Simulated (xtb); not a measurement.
xtb input:

```bash
xtb mol.xyz --gfn 2 --ohess tight --chrg -1 --uhf 1
```
mol.xyz:
```
5

C     -0.15952218    -0.03944092     0.02646502
Cl     1.63566395     0.08665579     0.05599141
H     -0.44855905    -0.65731602    -0.82188543
H     -0.47347450    -0.40265151     0.94702823
H     -0.50202005     1.01135363    -0.16968226
```

Problem. What final total energy does it print?

Solution. -8.35437 Eh (GFN2-xTB). The CH3Cl radical anion does not keep its C–Cl bond during the optimisation: this is the energy of a methyl radical loosely bound to a chloride ion (charge on Cl -0.86 e).
